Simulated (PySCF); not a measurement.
Gas-phase reaction: 2 Cl + 3 CH3CF3 + 2 CH2Cl2 → 6 CH2ClF + C2HF3

Computed with PySCF and rigid-rotor harmonic-oscillator thermochemistry at 1 bar. † marks an energy on the PBE0/def2-TZVP geometry and frequencies. MP2 freezes the core. Open shells (unrestricted): Cl (multiplicity 2); the rest are closed-shell singlets. Spin-orbit splitting is ignored; it lowers the true energy and changes the entropy of Cl. MP2 isn't extrapolated to the basis-set limit.

```tsv
level	ΔH°(298 K), kJ
BLYP/def2-TZVP†	37
HF/def2-TZVP†	___
MP2/def2-SVP†	240
PBE0/def2-QZVP†	___
LDA/def2-TZVP†	56
```

Some entries are withheld; supply them.


- HF/def2-TZVP†, ΔH°(298 K), kJ: 269
- PBE0/def2-QZVP†, ΔH°(298 K), kJ: 98
